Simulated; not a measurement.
Input (PBE0/def2-SVP):

Input:
```yaml
crystal:
  periodic: [false, false, false]
  atoms:
    - {symbol: Be, position_ang: [-0.00000000, -0.00000000, -0.26442914]}
    - {symbol: H, position_ang: [0.00000000, 0.00000000, 1.05771656]}
basis:
  gaussian:
    orbitals: def2-SVP
hamiltonian:
  xc: {name: PBE0}
total_charge: 1
```

End of the output:

```
integrals: 0.00 GiB planned
179 factors; integrals over basis functions are off by at most 5.4e-4 eV
mean field: 0.04 GiB planned
mean field evaluation 1: about -404.5725 eV, gradient 1.3e1 eV
mean field evaluation 2: about -405.2425 eV, gradient 5.0e0 eV
mean field evaluation 4: about -405.3890 eV, gradient 3.4e-1 eV
mean field evaluation 8: about -405.3883 eV, gradient 4.3e-3 eV
mean field -405.38828322 eV, -14.8977446264 hartree, gradient 9.7e-6 eV, S^2 0.000000; 0 other end points of the search recorded, 0 dependent functions left out
reference -405.38829914 eV, -14.8977452113 hartree; 2, 2 occupied and 12, 12 virtual orbitals, 179 factors
Total energy: -405.38829914 eV, -14.8977452113 hartree
```
